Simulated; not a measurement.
Input for the program: R-PBE/def2-TZVPPD on CH2O (SMILES C=O) with ghost functions. Files ending in .json are basis or fitting sets from the Basis Set Exchange.

Input:
```yaml
crystal:
  periodic: [false, false, false]
  atoms:
    - {symbol: C, position_ang: [0.53482594, 0.35369837, 3.15491942]}
    - {symbol: O, position_ang: [0.71112801, -0.66706572, 2.54884473]}
    - {symbol: H, position_ang: [0.13985662, 1.26208066, 2.66342887]}
    - {symbol: H, position_ang: [0.75919196, 0.43559775, 4.23557870]}
basis:
  gaussian:
    orbitals: def2-TZVPPD.json
    ghost_atoms:
      - {symbol: C, position_ang: [-0.23779927, 0.42744855, -0.08653006]}
      - {symbol: O, position_ang: [-0.15904852, -0.39719256, -0.84732123]}
hamiltonian:
  xc: {name: PBE}
scf: {lower_state_search: off}
```

Give the final energy of this run.

-114.4209 hartree.
